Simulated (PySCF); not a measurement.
An unknown is described by computed data only.

Elements present: C, H and O. Monoisotopic mass: 82.0419 u.

- Valence photoelectron: vertical ionisation energy: 8.42 eV [ΔSCF wB97X-D/def2-SVPD]
- Polarisability: 68.8 au [wB97X-D/def2-SVPD]
- Rotational structure: rotational constants A, B, C: 17.879, 1.615, 1.495 GHz [PBE0-D3(BJ)/def2-SVP]
- 1H NMR: chemical shifts (computed TMS as zero) by class: 7.25 (1 H), 4.82 (1 H), 3.51 (3 H), 2.79 (1 H) ppm [GIAO KT3/pcSseg-2]
- 13C NMR: chemical shifts (computed TMS as zero) by class: 159.7 (1 C), 80.6 (1 C), 77.3 (1 C), 73.7 (1 C), 55.7 (1 C) ppm [GIAO KT3/pcSseg-2]
- Dipole: 1.70 D [wB97X-D/def2-SVPD]
- UV, first state: lowest singlet excitation: 5.56 eV (223 nm, f = 0.360) [TDDFT wB97X-D/def2-SVPD]
- Couplings: largest of the computed one-bond spin–spin couplings (means over like bonds): 13C–1H +274.1, 13C–13C +203.7, 13C–1H +196.8, 13C–1H +168.5, 13C–1H +149.6 (×3), 13C–13C +106.2, 13C–13C +88.4, 17O–13C +28.4 Hz [B3LYP/pcJ-1, spin–dipole term left out]
- Triplet: lowest triplet excitation (Tamm–Dancoff): 3.55 eV [TDA wB97X-D/def2-SVPD]

Gas-phase values; electronic properties from PySCF, density fitting. Levels stand in brackets. Geometry: PBE0-D3(BJ)/def2-SVP, one conformer, isolated molecule. NMR classes are plain means over equivalent atoms (diastereotopic ones count apart unless rotation or inversion swaps them), as if these changed places fast.

Task: Which formula fits the mass and the elements?

Result: C5H6O (calculated 82.0419). No other formula that holds each of these elements comes within 0.0003 u with a fitting electron parity and a possible valence count.

Task: Propose a structure and show how it fits.

Result: Numbering: `[CH:1]#[C:2]/[CH:3]=[CH:4]/[O:5][CH3:6]`. Its formula, C5H6O, gives 3 degrees of unsaturation: 0 rings and 3 π bonds in the structure found. 5 carbons fall into 5 classes; from least to most shielded: vinylic carbon bearing oxygen [C4] (159.7 ppm), alkene CH carbon [C3] (80.6 ppm), alkyne carbon [C2] (77.3 ppm), terminal alkyne carbon [C1] (73.7 ppm), methoxy carbon [C6] (55.7 ppm). Hydrogen classes from least to most shielded: 1 H on a vinylic carbon bearing oxygen, C4 (7.25 ppm), 1 H on an alkene CH carbon, C3 (4.82 ppm), 3 H on a methoxy carbon, C6 (3.51 ppm), 1 H on a terminal alkyne carbon, C1 (2.79 ppm). The couplings run between: +274.1 Hz, terminal alkyne carbon [C1] and its hydrogen; +203.7 Hz, terminal alkyne carbon [C1] and alkyne carbon [C2]; +196.8 Hz, vinylic carbon bearing oxygen [C4] and its hydrogen; +168.5 Hz, alkene CH carbon [C3] and its hydrogen; +149.6 Hz, methoxy carbon [C6] and its hydrogen (with 2 like pairs); +106.2 Hz, alkyne carbon [C2] and alkene CH carbon [C3]; +88.4 Hz, alkene CH carbon [C3] and vinylic carbon bearing oxygen [C4]; +28.4 Hz, ether oxygen [O5] and vinylic carbon bearing oxygen [C4]. The first electron is taken from the HOMO, whose largest Löwdin shares are 0.23 on the terminal alkyne carbon, 0.21 on the alkene CH carbon, 0.18 on the alkyne carbon and 0.16 on the vinylic carbon bearing oxygen. The optimised geometry has point group Cs and is an asymmetric top. Structure: `C#C/C=C/OC`. Computed isomers that give other values at the same levels: `CC1=CCC1=O` (rotational constant A: 5.432 GHz; this holds for the one conformer computed); `Cc1ccoc1` (13C chemical shifts (computed TMS as zero) by class: 139.4 (1 C), 136.2 (1 C), 120.4 (1 C), 110.1 (1 C), 12.6 (1 C) ppm); `C=C1C=C1OC` (rotational constant A: 7.007 GHz; this holds for the one conformer computed). The assignments are read from this structure; whether some other isomer fits the data as well wasn't checked.

Shape of the structure used: `[CH:1]#[C:2]/[CH:3]=[CH:4]/[O:5][CH3:6]`: C3–C4–O5–C6 0°.

Wall-clock times with 12 atoms in the input: B3LYP/pcJ-1 indirect spin-spin coupling, 22 s; PBE0-D3(BJ)/def2-SVP geometry optimisation (3 runs), 20 to 39 s each; TDDFT wB97X-D/def2-SVPD, 36 s; KT3/pcSseg-2 NMR shielding (2 runs), 54 to 99 s each. They ran on one thread (processor not recorded). The times give a sense of scale, and aren't a controlled comparison.
